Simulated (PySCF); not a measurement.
# S2F2 (Difluorodisulfane): BCCD(T)/STO-3G

Aim: the energy change on altering one bond length of S2F2 (Difluorodisulfane) at BCCD(T)/STO-3G, from 2 runs. 

Program for the calculation: PySCF 2.14.0.

13 further runs of the same task are left out: 4 that didn't finish, 9 set aside as unsound or not needed.

## (1) The system as given

S2F2 has 4 atoms, charge 0, and is taken as a singlet. SMILES: `FSSF`. The coordinates come from a PBE0-D4/def2-TZVP relaxation.

Bond lengths: F1–S2 1.631 Å, S2–S3 1.890 Å, S3–F4 1.631 Å. Angles: F1–S2–S3 108.6°, S2–S3–F4 108.6°.

## (2) A single-point energy at BCCD(T)/STO-3G

job.py reads:

```python
from pyscf import gto, scf, cc
from pyscf.cc.bccd import bccd_kernel_

mol = gto.M(
    atom=[
    ('F', (-1.783750, -0.199930, -0.621590)),
    ('S', (-0.467670, 0.764150, -0.632370)),
    ('S', (1.044990, -0.276390, -0.184720)),
    ('F', (1.206410, -0.287820, 1.438680)),
],
    spin=0,
    verbose=3,
    basis='sto-3g',
    max_memory=1860,
)

mf = scf.RHF(mol)
mf.conv_tol = 1e-10
mf.kernel()
if not mf.converged:
    mf = mf.newton().run(mf.mo_coeff, mf.mo_occ)

mycc = cc.CCSD(mf, frozen=12).run()
mycc = bccd_kernel_(mycc, diis=True)
e_t = mycc.ccsd_t()
e_tot = mycc.e_tot + e_t
print('Final energy', e_tot)
```

Command:

```
$ OMP_NUM_THREADS=1 python job.py
```

The program printed:

```text
converged SCF energy = -982.331905348405
E(CCSD) = -982.4387833532646  E_corr = -0.1068780048599818
BCCD loop starts.

******** <class 'pyscf.cc.ccsd.CCSD'> ********
CC2 = 0
CCSD nocc = 13, nmo = 16
frozen orbitals 12
max_cycle = 50
direct = 0
conv_tol = 1e-07
conv_tol_normt = 1e-05
diis_space = 6
diis_start_cycle = 0
diis_start_energy_diff = 1e+09
Init E_corr(CCSD) = -0.106561677826947
cycle = 1  E_corr(CCSD) = -0.112733196279826  dE = -0.00617151845  norm(t1,t2) = 0.0439646
cycle = 2  E_corr(CCSD) = -0.110635188333006  dE = 0.00209800795  norm(t1,t2) = 0.00990207
cycle = 3  E_corr(CCSD) = -0.110686839993637  dE = -5.16516606e-05  norm(t1,t2) = 0.00573581
cycle = 4  E_corr(CCSD) = -0.110305844369117  dE = 0.000380995625  norm(t1,t2) = 0.00272566
cycle = 5  E_corr(CCSD) = -0.110297509693321  dE = 8.3346758e-06  norm(t1,t2) = 0.000724293
cycle = 6  E_corr(CCSD) = -0.110313699246804  dE = -1.61895535e-05  norm(t1,t2) = 0.000337452
cycle = 7  E_corr(CCSD) = -0.110321438366335  dE = -7.73911953e-06  norm(t1,t2) = 0.000110246
cycle = 8  E_corr(CCSD) = -0.110324385612544  dE = -2.94724621e-06  norm(t1,t2) = 4.83697e-05
cycle = 9  E_corr(CCSD) = -0.110324991627655  dE = -6.06015111e-07  norm(t1,t2) = 2.10895e-05
cycle = 10  E_corr(CCSD) = -0.110324301492257  dE = 6.90135398e-07  norm(t1,t2) = 6.98879e-06
cycle = 11  E_corr(CCSD) = -0.110324195479248  dE = 1.06013009e-07  norm(t1,t2) = 2.91122e-06
cycle = 12  E_corr(CCSD) = -0.110324089159444  dE = 1.06319804e-07  norm(t1,t2) = 1.31647e-06
cycle = 13  E_corr(CCSD) = -0.110324072026216  dE = 1.71332282e-08  norm(t1,t2) = 6.56368e-07
CCSD converged
E(CCSD) = -982.4381986820412  E_corr = -0.1103240720262156
BCC iter:    0  E:    -982.438198682041  dE:    5.847e-04  |t1|:    4.156e-03

******** <class 'pyscf.cc.ccsd.CCSD'> ********
CC2 = 0
CCSD nocc = 13, nmo = 16
frozen orbitals 12
max_cycle = 50
direct = 0
conv_tol = 1e-07
conv_tol_normt = 1e-05
diis_space = 6
diis_start_cycle = 0
diis_start_energy_diff = 1e+09
Init E_corr(CCSD) = -0.110159308997562
cycle = 1  E_corr(CCSD) = -0.109864657213305  dE = 0.000294651784  norm(t1,t2) = 0.00432549
cycle = 2  E_corr(CCSD) = -0.109962898889007  dE = -9.82416757e-05  norm(t1,t2) = 0.000608752
cycle = 3  E_corr(CCSD) = -0.10996997409742  dE = -7.07520841e-06  norm(t1,t2) = 0.00027798
cycle = 4  E_corr(CCSD) = -0.109986912687059  dE = -1.69385896e-05  norm(t1,t2) = 9.85697e-05
cycle = 5  E_corr(CCSD) = -0.109988176886945  dE = -1.26419989e-06  norm(t1,t2) = 3.09937e-05
cycle = 6  E_corr(CCSD) = -0.109988937178786  dE = -7.60291841e-07  norm(t1,t2) = 1.57285e-05
cycle = 7  E_corr(CCSD) = -0.109988351136522  dE = 5.86042263e-07  norm(t1,t2) = 5.27672e-06
cycle = 8  E_corr(CCSD) = -0.109988149474258  dE = 2.01662265e-07  norm(t1,t2) = 2.31738e-06
cycle = 9  E_corr(CCSD) = -0.109988107722622  dE = 4.1751636e-08  norm(t1,t2) = 1.03574e-06
CCSD converged
E(CCSD) = -982.4382159159751  E_corr = -0.1099881077226215
BCC iter:    1  E:    -982.438215915975  dE:   -1.723e-05  |t1|:    7.054e-04

******** <class 'pyscf.cc.ccsd.CCSD'> ********
CC2 = 0
CCSD nocc = 13, nmo = 16
frozen orbitals 12
max_cycle = 50
direct = 0
conv_tol = 1e-07
conv_tol_normt = 1e-05
diis_space = 6
diis_start_cycle = 0
diis_start_energy_diff = 1e+09
Init E_corr(CCSD) = -0.110009938248734
cycle = 1  E_corr(CCSD) = -0.110059328036255  dE = -4.93897875e-05  norm(t1,t2) = 0.000645067
cycle = 2  E_corr(CCSD) = -0.110041890685675  dE = 1.74373506e-05  norm(t1,t2) = 8.80904e-05
cycle = 3  E_corr(CCSD) = -0.110041459150674  dE = 4.31535001e-07  norm(t1,t2) = 3.92582e-05
cycle = 4  E_corr(CCSD) = -0.110038972955945  dE = 2.48619473e-06  norm(t1,t2) = 1.2071e-05
cycle = 5  E_corr(CCSD) = -0.110038788905799  dE = 1.84050146e-07  norm(t1,t2) = 3.12991e-06
cycle = 6  E_corr(CCSD) = -0.110038698938574  dE = 8.99672254e-08  norm(t1,t2) = 1.3744e-06
CCSD converged
E(CCSD) = -982.4382124313277  E_corr = -0.1100386989385737
BCC iter:    2  E:    -982.438212431328  dE:    3.485e-06  |t1|:    8.414e-06
CCSD(T) correction = -0.00250940426095116
Final energy -982.4407218355886
```

It took 1.1 s on 1 thread of Arm Neoverse V1, shared host; peak memory 0.1 GiB.

## (3) The distorted shape at the same level

run.py reads:

```python
from pyscf import gto, cc
from pyscf.cc.bccd import bccd_kernel_

mol = gto.Mole()
mol.atom = '''
F     -2.540109     0.320360    -0.845423
S     -1.224029     1.284440    -0.856203
S      1.044990    -0.276390    -0.184720
F      1.206410    -0.287820     1.438680
'''
mol.basis = 'sto-3g'
mol.verbose = 3
mol.max_memory = 1860
mol.build()

myscf = mol.RHF()
myscf.conv_tol = 1e-10
myscf.kernel()
if not myscf.converged:
    myscf = myscf.newton().run(myscf.mo_coeff, myscf.mo_occ)

mycc = cc.CCSD(myscf, frozen=12).run()
mycc = bccd_kernel_(mycc, diis=True)
e_t = mycc.ccsd_t()
etot = mycc.e_tot + e_t
print(f'total energy: {etot:.8f} hartree')
```

Command:

```
$ OMP_NUM_THREADS=1 python run.py
```

The program printed:

```text
converged SCF energy = -982.228037248179
E(CCSD) = -982.403877755636  E_corr = -0.1758405074569092
BCCD loop starts.

******** <class 'pyscf.cc.ccsd.CCSD'> ********
CC2 = 0
CCSD nocc = 13, nmo = 16
frozen orbitals 12
max_cycle = 50
direct = 0
conv_tol = 1e-07
conv_tol_normt = 1e-05
diis_space = 6
diis_start_cycle = 0
diis_start_energy_diff = 1e+09
Init E_corr(CCSD) = -0.174565106311287
cycle = 1  E_corr(CCSD) = -0.186318444289232  dE = -0.011753338  norm(t1,t2) = 0.0721452
cycle = 2  E_corr(CCSD) = -0.179808005266042  dE = 0.00651043902  norm(t1,t2) = 0.0253785
cycle = 3  E_corr(CCSD) = -0.181254218327662  dE = -0.00144621306  norm(t1,t2) = 0.0186079
cycle = 4  E_corr(CCSD) = -0.180969261341444  dE = 0.000284956986  norm(t1,t2) = 0.00448462
cycle = 5  E_corr(CCSD) = -0.180944703726424  dE = 2.4557615e-05  norm(t1,t2) = 0.00144421
cycle = 6  E_corr(CCSD) = -0.181002197730306  dE = -5.74940039e-05  norm(t1,t2) = 0.000650385
cycle = 7  E_corr(CCSD) = -0.181032139799507  dE = -2.99420692e-05  norm(t1,t2) = 0.000251889
cycle = 8  E_corr(CCSD) = -0.181042427376824  dE = -1.02875773e-05  norm(t1,t2) = 0.000152675
cycle = 9  E_corr(CCSD) = -0.181047983564424  dE = -5.5561876e-06  norm(t1,t2) = 0.000122744
cycle = 10  E_corr(CCSD) = -0.181048927420125  dE = -9.43855701e-07  norm(t1,t2) = 0.000101595
cycle = 11  E_corr(CCSD) = -0.181051026484135  dE = -2.09906401e-06  norm(t1,t2) = 7.91929e-05
cycle = 12  E_corr(CCSD) = -0.181046911026595  dE = 4.11545754e-06  norm(t1,t2) = 5.12112e-05
cycle = 13  E_corr(CCSD) = -0.181047369183589  dE = -4.58156994e-07  norm(t1,t2) = 2.93156e-05
cycle = 14  E_corr(CCSD) = -0.18104685409193  dE = 5.15091659e-07  norm(t1,t2) = 1.35962e-05
cycle = 15  E_corr(CCSD) = -0.18104654820601  dE = 3.0588592e-07  norm(t1,t2) = 6.05321e-06
cycle = 16  E_corr(CCSD) = -0.181046628021106  dE = -7.98150958e-08  norm(t1,t2) = 3.12319e-06
CCSD converged
E(CCSD) = -982.4027238839025  E_corr = -0.1810466280211057
BCC iter:    0  E:    -982.402723883902  dE:    1.154e-03  |t1|:    1.011e-02

******** <class 'pyscf.cc.ccsd.CCSD'> ********
CC2 = 0
CCSD nocc = 13, nmo = 16
frozen orbitals 12
max_cycle = 50
direct = 0
conv_tol = 1e-07
conv_tol_normt = 1e-05
diis_space = 6
diis_start_cycle = 0
diis_start_energy_diff = 1e+09
Init E_corr(CCSD) = -0.180343131045207
cycle = 1  E_corr(CCSD) = -0.179140785249459  dE = 0.0012023458  norm(t1,t2) = 0.0108946
cycle = 2  E_corr(CCSD) = -0.179884393750503  dE = -0.000743608501  norm(t1,t2) = 0.00272838
cycle = 3  E_corr(CCSD) = -0.179730438742004  dE = 0.000153955008  norm(t1,t2) = 0.00204697
cycle = 4  E_corr(CCSD) = -0.179749462768157  dE = -1.90240262e-05  norm(t1,t2) = 0.00040432
cycle = 5  E_corr(CCSD) = -0.179753710967317  dE = -4.24819916e-06  norm(t1,t2) = 0.000155047
cycle = 6  E_corr(CCSD) = -0.179750156740437  dE = 3.55422688e-06  norm(t1,t2) = 8.15413e-05
cycle = 7  E_corr(CCSD) = -0.179747380600313  dE = 2.77614012e-06  norm(t1,t2) = 3.48513e-05
cycle = 8  E_corr(CCSD) = -0.17974656024015  dE = 8.20360163e-07  norm(t1,t2) = 1.5696e-05
cycle = 9  E_corr(CCSD) = -0.179746267815745  dE = 2.92424404e-07  norm(t1,t2) = 1.13702e-05
cycle = 10  E_corr(CCSD) = -0.179746292072427  dE = -2.42566814e-08  norm(t1,t2) = 9.49443e-06
CCSD converged
E(CCSD) = -982.4028235850947  E_corr = -0.1797462920724266
BCC iter:    1  E:    -982.402823585095  dE:   -9.970e-05  |t1|:    1.445e-03

******** <class 'pyscf.cc.ccsd.CCSD'> ********
CC2 = 0
CCSD nocc = 13, nmo = 16
frozen orbitals 12
max_cycle = 50
direct = 0
conv_tol = 1e-07
conv_tol_normt = 1e-05
diis_space = 6
diis_start_cycle = 0
diis_start_energy_diff = 1e+09
Init E_corr(CCSD) = -0.179807390362022
cycle = 1  E_corr(CCSD) = -0.179964309018973  dE = -0.000156918657  norm(t1,t2) = 0.00141172
cycle = 2  E_corr(CCSD) = -0.179855559814412  dE = 0.000108749205  norm(t1,t2) = 0.000423772
cycle = 3  E_corr(CCSD) = -0.179880824435507  dE = -2.52646211e-05  norm(t1,t2) = 0.000332396
cycle = 4  E_corr(CCSD) = -0.17987981922611  dE = 1.0052094e-06  norm(t1,t2) = 6.39139e-05
cycle = 5  E_corr(CCSD) = -0.17987987406773  dE = -5.48416196e-08  norm(t1,t2) = 2.59559e-05
cycle = 6  E_corr(CCSD) = -0.179881020303442  dE = -1.14623571e-06  norm(t1,t2) = 1.20229e-05
cycle = 7  E_corr(CCSD) = -0.17988161507808  dE = -5.94774638e-07  norm(t1,t2) = 4.58216e-06
cycle = 8  E_corr(CCSD) = -0.179881747605829  dE = -1.32527749e-07  norm(t1,t2) = 2.16011e-06
cycle = 9  E_corr(CCSD) = -0.179881816514316  dE = -6.89084866e-08  norm(t1,t2) = 1.83203e-06
CCSD converged
E(CCSD) = -982.4028069312196  E_corr = -0.1798818165143157
BCC iter:    2  E:    -982.402806931220  dE:    1.665e-05  |t1|:    7.827e-05

******** <class 'pyscf.cc.ccsd.CCSD'> ********
CC2 = 0
CCSD nocc = 13, nmo = 16
frozen orbitals 12
max_cycle = 50
direct = 0
conv_tol = 1e-07
conv_tol_normt = 1e-05
diis_space = 6
diis_start_cycle = 0
diis_start_energy_diff = 1e+09
Init E_corr(CCSD) = -0.179882331536672
cycle = 1  E_corr(CCSD) = -0.179882801975348  dE = -4.70438676e-07  norm(t1,t2) = 4.44307e-05
cycle = 2  E_corr(CCSD) = -0.179882231355103  dE = 5.70620245e-07  norm(t1,t2) = 1.05966e-05
cycle = 3  E_corr(CCSD) = -0.179882456958016  dE = -2.25602913e-07  norm(t1,t2) = 6.01032e-06
cycle = 4  E_corr(CCSD) = -0.179882315025001  dE = 1.41933015e-07  norm(t1,t2) = 2.7327e-06
cycle = 5  E_corr(CCSD) = -0.179882368981346  dE = -5.39563444e-08  norm(t1,t2) = 1.45705e-06
CCSD converged
E(CCSD) = -982.4028066584086  E_corr = -0.1798823689813459
BCC iter:    3  E:    -982.402806658409  dE:    2.728e-07  |t1|:    2.836e-05

******** <class 'pyscf.cc.ccsd.CCSD'> ********
CC2 = 0
CCSD nocc = 13, nmo = 16
frozen orbitals 12
max_cycle = 50
direct = 0
conv_tol = 1e-07
conv_tol_normt = 1e-05
diis_space = 6
diis_start_cycle = 0
diis_start_energy_diff = 1e+09
Init E_corr(CCSD) = -0.179882432124218
cycle = 1  E_corr(CCSD) = -0.179882604627665  dE = -1.72503447e-07  norm(t1,t2) = 2.24544e-05
cycle = 2  E_corr(CCSD) = -0.179882414497897  dE = 1.90129768e-07  norm(t1,t2) = 5.9744e-06
cycle = 3  E_corr(CCSD) = -0.179882482632449  dE = -6.81345513e-08  norm(t1,t2) = 3.96514e-06
CCSD converged
E(CCSD) = -982.4028066274565  E_corr = -0.1798824826324487
BCC iter:    4  E:    -982.402806627456  dE:    3.095e-08  |t1|:    1.177e-06
CCSD(T) correction = -0.00891729533747666
total energy: -982.41172392 hartree
```

Run time: 1.4 s. Hardware: 1 thread of Arm Neoverse V1, shared host; peak memory 0.12 GiB.

## (4) Outcome

At BCCD(T)/STO-3G, 12 core orbitals frozen:

| quantity | value |
| --- | --- |
| first shape: total energy | -982.44072 Eh |
| first shape: correlation energy (12 core orbitals frozen) | -108.8 mEh |
| first shape: (T) correction | -2.51 mEh |
| distorted shape: total energy | -982.41172 Eh |
| distorted shape: correlation energy (12 core orbitals frozen) | -183.7 mEh |
| distorted shape: (T) correction | -8.92 mEh |
| energy change with the S2–S3 bond stretched from 1.890 to 2.835 Å | 0.789 eV |

In words: With the S2–S3 bond stretched from 1.890 to 2.835 Å the energy rises by 0.79 eV (76.1 kJ/mol). The first shape isn't relaxed at this level, so the change isn't measured from a minimum. A restricted reference can't describe the breaking bond well at this length. The minimal basis adds a large error of its own. The triples (first shape) make up 2.3 % of the correlation energy. The triples (distorted shape) make up 4.9 % of the correlation energy.
